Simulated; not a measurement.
Born–Oppenheimer molecular dynamics of AlF2 (3 atoms, charge 0, multiplicity 2). It starts from a relaxed structure.

These are results of UKS PBE-D4/STO-3G, not measurements.

```json
{
  "ensemble": "NVE (velocity Verlet)",
  "time step": "1 fs",
  "steps asked": "166",
  "starting velocities drawn for": "300 K",
  "seed": "369027"
}
```

Frames 1 fs apart, positions in Å, forces in eV/Å.

Velocities at 110.0 fs (Å/ps):

```
F 0.79 2.69 0.74
Al 1.24 -3.21 0.31
F -2.55 1.87 -1.19
```

```xyz
3
Properties=species:S:1:pos:R:3:forces:R:3 time_fs=110.0 energy_less_start_eV=0.003 T=280
F 0.438 -1.319 0.089 0.07 0.20 0.06
Al 0.477 0.345 0.302 -0.13 -0.25 -0.10
F -0.930 0.906 -0.407 0.06 0.05 0.04
3
Properties=species:S:1:pos:R:3:forces:R:3 time_fs=111.0 energy_less_start_eV=0.002 T=282
F 0.439 -1.316 0.090 0.06 0.03 0.04
Al 0.478 0.342 0.302 -0.26 -0.02 -0.15
F -0.932 0.908 -0.408 0.20 -0.01 0.11
3
Properties=species:S:1:pos:R:3:forces:R:3 time_fs=112.0 energy_less_start_eV=0.004 T=269
F 0.440 -1.313 0.091 0.05 -0.15 0.01
Al 0.479 0.338 0.302 -0.38 0.22 -0.18
F -0.935 0.909 -0.409 0.33 -0.07 0.17
3
Properties=species:S:1:pos:R:3:forces:R:3 time_fs=113.0 energy_less_start_eV=0.007 T=243
F 0.441 -1.311 0.091 0.04 -0.33 -0.01
Al 0.480 0.335 0.302 -0.48 0.45 -0.21
F -0.937 0.911 -0.410 0.44 -0.12 0.23
3
Properties=species:S:1:pos:R:3:forces:R:3 time_fs=114.0 energy_less_start_eV=0.012 T=207
F 0.442 -1.308 0.092 0.04 -0.51 -0.04
Al 0.481 0.332 0.303 -0.58 0.68 -0.24
F -0.939 0.913 -0.411 0.54 -0.17 0.28
3
Properties=species:S:1:pos:R:3:forces:R:3 time_fs=115.0 energy_less_start_eV=0.018 T=165
F 0.443 -1.306 0.093 0.03 -0.68 -0.06
Al 0.482 0.329 0.303 -0.65 0.89 -0.26
F -0.941 0.915 -0.412 0.63 -0.21 0.32
3
Properties=species:S:1:pos:R:3:forces:R:3 time_fs=116.0 energy_less_start_eV=0.023 T=121
F 0.444 -1.304 0.094 0.02 -0.83 -0.08
Al 0.482 0.327 0.303 -0.71 1.07 -0.27
F -0.942 0.916 -0.412 0.69 -0.24 0.35
3
Properties=species:S:1:pos:R:3:forces:R:3 time_fs=117.0 energy_less_start_eV=0.028 T=82
F 0.444 -1.302 0.095 0.01 -0.95 -0.10
Al 0.482 0.325 0.302 -0.75 1.22 -0.27
F -0.944 0.918 -0.413 0.74 -0.27 0.38
3
Properties=species:S:1:pos:R:3:forces:R:3 time_fs=118.0 energy_less_start_eV=0.032 T=51
F 0.445 -1.302 0.095 0.00 -1.05 -0.12
Al 0.482 0.323 0.302 -0.78 1.34 -0.27
F -0.944 0.919 -0.413 0.77 -0.29 0.39
3
Properties=species:S:1:pos:R:3:forces:R:3 time_fs=119.0 energy_less_start_eV=0.035 T=33
F 0.446 -1.301 0.096 0.00 -1.11 -0.13
Al 0.482 0.322 0.302 -0.78 1.41 -0.27
F -0.945 0.920 -0.413 0.78 -0.30 0.40
3
Properties=species:S:1:pos:R:3:forces:R:3 time_fs=120.0 energy_less_start_eV=0.035 T=30
F 0.447 -1.301 0.096 -0.01 -1.13 -0.13
Al 0.481 0.321 0.301 -0.77 1.44 -0.26
F -0.945 0.921 -0.413 0.78 -0.31 0.39
3
Properties=species:S:1:pos:R:3:forces:R:3 time_fs=121.0 energy_less_start_eV=0.034 T=42
F 0.448 -1.302 0.097 -0.01 -1.12 -0.13
Al 0.480 0.321 0.301 -0.74 1.42 -0.24
F -0.944 0.922 -0.412 0.75 -0.30 0.38
```

Of the whole run (166 fs, mean temperature of the second half 148 K): The conserved energy stayed within 0.088 meV per atom of its start (net change 0 meV per atom), so the integration is sound. The temperature averaged 0.49 of the 300 K drawn at the start: a run that starts near a minimum puts about half its kinetic energy into the potential. A run of 0.17 ps of so small a system gives no equilibrium averages. Limits of this set-up: minimal basis.

The run took 2.9 min on 1 thread of Arm Neoverse N1, on a shared host, peak memory 0.1 GiB.
